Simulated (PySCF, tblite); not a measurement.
**Complex of bromine monochloride and 2 × water**

A gas-phase complex of bromine monochloride and 2 × water; neutral, singlet. The structure comes from a short search (6 tight-binding starts) and was relaxed by PBE0-D3(BJ)/def2-SVPD; another way of binding may lie lower. Frequencies by PBE0-D3(BJ)/def2-SVPD show no clear imaginary mode.

```tsv
part	name	SMILES	atoms	charge	multiplicity
1	bromine monochloride	ClBr	1–2	0	1
2	water	O	3–5	0	1
3	water	O	6–8	0	1
```

Coordinates in Å:
```
Br1     1.204   -0.090   -0.259
Cl2    -0.952    0.081    0.119
O3     -3.455    0.367    0.760
H4     -3.194    0.760    1.612
H5     -3.805    1.091    0.234
O6     -2.045    1.296    2.963
H7     -2.023    0.792    3.781
H8     -1.266    1.019    2.465
```

Contacts between parts, classed by geometry: H4···O6 1.852 Å (hydrogen bond, 157°); Br1–Cl2···O3 2.600 Å (halogen bond, 175°); H8···Cl2 2.545 Å (hydrogen bond, 133°).

Interaction energies are complex less parts, with the parts frozen as they stand in it; counterpoise-corrected, in kcal/mol (PySCF).

Problem. Give the interaction energy at each level run.

Solution. 
| level | interaction | superposition error removed |
| --- | --- | --- |
| wB97M-D3(BJ)/def2-TZVPD | -8.35 | -0.35 |
| PBE0-D3(BJ)/def2-TZVPD | -10.44 | -0.38 |

Problem. What holds them together? Decompose the wB97M-D3(BJ)/def2-TZVPD energy: frozen parts, their antisymmetrised product, then relaxation.

Solution. electrostatic -22.1, Pauli repulsion +26.7, orbital relaxation -11.1, dispersion correction -2.3 kcal/mol, which sum to the value before the counterpoise correction; the Pauli term holds the exchange-correlation of the frozen density too. Of the attraction, 62 % is electrostatic, 31 % is orbital relaxation, 6 % is dispersion correction.

The parts were also relaxed and run alone, at the levels used for the complex: vibrations by PBE0-D3(BJ)/def2-SVPD; shieldings by PBE0/pcSseg-2; core levels by delta-SCF with SCAN, pcX-2 on the ionised atom and pcseg-1 elsewhere, spin-free X2C (2p3/2 is the spin-free 2p value less a third of a first-order spin-orbit splitting).

Problem. How do these values change when the complex forms?

Solution. 
```json
{"property": "O3–H4 bond (Å)", "alone": "0.961", "in the complex": "0.975", "change": "+0.014"}
{"property": "stretch carried by H4 (cm⁻¹, harmonic)", "alone": "3880, 3991", "in the complex": "3639", "change": "-296 from the mean"}
{"property": "its infrared intensity (km/mol)", "alone": "8, 79", "in the complex": "393", "change": ""}
{"property": "shielding of H4 (ppm)", "alone": "30.85", "in the complex": "26.15", "change": "-4.70"}
{"property": "shielding of O6 (ppm)", "alone": "328.9", "in the complex": "311.4", "change": "-17.4"}
{"property": "shielding of Cl2 (ppm)", "alone": "830.1", "in the complex": "791.0", "change": "-39.1"}
{"property": "shielding of O3 (ppm)", "alone": "328.9", "in the complex": "282.6", "change": "-46.3"}
{"property": "Cl2 2p3/2 core level (eV)", "alone": "207.37", "in the complex": "206.61", "change": "-0.76"}
{"property": "O3 1s core level (eV)", "alone": "539.76", "in the complex": "538.89", "change": "-0.86"}
{"property": "O6 1s core level (eV)", "alone": "539.76", "in the complex": "540.07", "change": "+0.31"}
```

Problem. What are the binding energy from relaxed parts (wB97M-D3(BJ)/def2-TZVPD), and ΔH and ΔG of association at 298.15 K and 1 atm?

Solution. -7.70 kcal/mol, -4.18 with zero-point energy; ΔH -5.0 and ΔG +11.2 kcal/mol, from harmonic vibrations by PBE0-D3(BJ)/def2-SVPD with low modes damped.

Shieldings and excitations lack spin-orbit coupling, which matters at and next to atoms heavier than Zn.

The 5 runs behind this took 8.8 min in all, one thread each of Arm Neoverse V1 on a shared host, launched as `OMP_NUM_THREADS=1 python cluster_run.py task.json out`.
